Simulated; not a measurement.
Born–Oppenheimer molecular dynamics of BClH₄O (7 atoms, charge 0, multiplicity 1). It starts at the highest image of a converged band, a first-order saddle point between two minima.

The calculation used an electronic-structure code, RKS PBE-D4/6-31G*.

```yaml
ensemble: NVE (velocity Verlet)
time_step: 0.5 fs
steps_asked: 200
starting_velocities_drawn_for: 300 K
seed: 10005
```

First frame:

```xyz
7
Properties=species:S:1:pos:R:3
B 0.079 0.240 0.028
Cl 0.054 -0.184 2.192
O 1.321 0.052 -0.516
H 1.379 -0.819 -0.952
H -0.975 -0.205 -0.327
H -0.056 1.531 0.282
H 0.035 1.103 1.180
```

What does the run give?

All steps were run.

* steps done: 200
* time covered: 100 fs
* mean temperature over the second half: 1837 K
* spread of the potential energy over the second half: 32.1 meV per atom
* mean potential energy of the second half above the start: -141.9 meV per atom

The conserved energy stayed within 0.25 meV per atom of its start (net change 0.056 meV per atom), so the integration is sound. The kinetic energy rose, since the run started high on the potential surface and went downhill. It ends in pieces (BClH2O + H2), so much of that is their flight and rotation, not heat. A run of 0.1 ps of so small a system gives no equilibrium averages. The orbitals stay closed-shell, which can raise the energy where a bond breaks towards radicals; this wasn't checked here.

What happens to the structure?

Between its relaxed ends the band would form B1–H6, Cl2–H7 and break B1–Cl2, H6–H7. These pairs go: B1–H6 1.32 → 7.88 Å, Cl2–H7 1.64 → 7.64 Å, B1–Cl2 2.21 → 1.94 Å, H6–H7 1.00 → 0.76 Å. In the last frame they stand as before the step (other bonds may differ from the relaxed reactants and products). It ends as BClH2O + H2. Pairs count as bonded within 1.25 times the sum of covalent radii (0.12 Å more for H–H). This is one draw of velocities; another would differ in detail.

How do temperature and energy run in time?


```json
{"time (fs)": "0", "T (K)": "300", "potential energy less start (eV)": "0.000", "conserved less start (meV/atom)": "0.00"}
{"time (fs)": "3", "T (K)": "197", "potential energy less start (eV)": "0.067", "conserved less start (meV/atom)": "0.08"}
{"time (fs)": "6", "T (K)": "179", "potential energy less start (eV)": "0.079", "conserved less start (meV/atom)": "0.06"}
{"time (fs)": "9", "T (K)": "211", "potential energy less start (eV)": "0.058", "conserved less start (meV/atom)": "0.06"}
{"time (fs)": "12", "T (K)": "286", "potential energy less start (eV)": "0.009", "conserved less start (meV/atom)": "0.05"}
{"time (fs)": "15", "T (K)": "377", "potential energy less start (eV)": "-0.049", "conserved less start (meV/atom)": "0.08"}
{"time (fs)": "18", "T (K)": "580", "potential energy less start (eV)": "-0.181", "conserved less start (meV/atom)": "0.06"}
{"time (fs)": "21", "T (K)": "843", "potential energy less start (eV)": "-0.351", "conserved less start (meV/atom)": "0.08"}
{"time (fs)": "24", "T (K)": "1216", "potential energy less start (eV)": "-0.591", "conserved less start (meV/atom)": "0.06"}
{"time (fs)": "27", "T (K)": "1623", "potential energy less start (eV)": "-0.855", "conserved less start (meV/atom)": "0.01"}
{"time (fs)": "30", "T (K)": "1896", "potential energy less start (eV)": "-1.032", "conserved less start (meV/atom)": "0.00"}
{"time (fs)": "33", "T (K)": "1997", "potential energy less start (eV)": "-1.097", "conserved less start (meV/atom)": "-0.01"}
{"time (fs)": "36", "T (K)": "1974", "potential energy less start (eV)": "-1.082", "conserved less start (meV/atom)": "0.08"}
{"time (fs)": "39", "T (K)": "2115", "potential energy less start (eV)": "-1.173", "conserved less start (meV/atom)": "-0.02"}
{"time (fs)": "42", "T (K)": "2129", "potential energy less start (eV)": "-1.183", "conserved less start (meV/atom)": "-0.02"}
{"time (fs)": "45", "T (K)": "2036", "potential energy less start (eV)": "-1.122", "conserved less start (meV/atom)": "0.02"}
{"time (fs)": "48", "T (K)": "2004", "potential energy less start (eV)": "-1.101", "conserved less start (meV/atom)": "0.05"}
{"time (fs)": "51", "T (K)": "1988", "potential energy less start (eV)": "-1.091", "conserved less start (meV/atom)": "-0.04"}
{"time (fs)": "54", "T (K)": "1647", "potential energy less start (eV)": "-0.870", "conserved less start (meV/atom)": "0.05"}
{"time (fs)": "57", "T (K)": "1398", "potential energy less start (eV)": "-0.709", "conserved less start (meV/atom)": "0.05"}
{"time (fs)": "60", "T (K)": "1360", "potential energy less start (eV)": "-0.685", "conserved less start (meV/atom)": "0.09"}
{"time (fs)": "63", "T (K)": "1591", "potential energy less start (eV)": "-0.834", "conserved less start (meV/atom)": "0.02"}
{"time (fs)": "66", "T (K)": "1778", "potential energy less start (eV)": "-0.955", "conserved less start (meV/atom)": "0.01"}
{"time (fs)": "69", "T (K)": "1905", "potential energy less start (eV)": "-1.037", "conserved less start (meV/atom)": "0.03"}
{"time (fs)": "72", "T (K)": "2184", "potential energy less start (eV)": "-1.218", "conserved less start (meV/atom)": "-0.02"}
{"time (fs)": "75", "T (K)": "2474", "potential energy less start (eV)": "-1.406", "conserved less start (meV/atom)": "-0.16"}
{"time (fs)": "78", "T (K)": "2075", "potential energy less start (eV)": "-1.148", "conserved less start (meV/atom)": "-0.06"}
{"time (fs)": "81", "T (K)": "1376", "potential energy less start (eV)": "-0.694", "conserved less start (meV/atom)": "0.13"}
{"time (fs)": "84", "T (K)": "1376", "potential energy less start (eV)": "-0.695", "conserved less start (meV/atom)": "0.01"}
{"time (fs)": "87", "T (K)": "1896", "potential energy less start (eV)": "-1.032", "conserved less start (meV/atom)": "0.03"}
{"time (fs)": "90", "T (K)": "2450", "potential energy less start (eV)": "-1.391", "conserved less start (meV/atom)": "-0.21"}
{"time (fs)": "93", "T (K)": "2058", "potential energy less start (eV)": "-1.136", "conserved less start (meV/atom)": "0.08"}
{"time (fs)": "96", "T (K)": "1956", "potential energy less start (eV)": "-1.071", "conserved less start (meV/atom)": "-0.09"}
{"time (fs)": "99", "T (K)": "1715", "potential energy less start (eV)": "-0.914", "conserved less start (meV/atom)": "0.10"}
```

The run took 3.9 min on 1 thread of Arm Neoverse V1, on a shared host, peak memory 0.098 GiB.
